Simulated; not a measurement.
Input:

Input:
```yaml
crystal:
  periodic: [false, false, false]
  atoms:
    - {symbol: Li, position_ang: [-0.00000000, -0.00000000, -1.17116215]}
    - {symbol: F, position_ang: [0.00000000, 0.00000000, 0.39038738]}
basis:
  gaussian:
    orbitals: def2-TZVPD
hamiltonian:
  xc: {name: wB97X}
```

Task: What final total energy does it print?

Result: -107.44628 Eh (wB97X/def2-TZVPD). The basis has 57 functions.
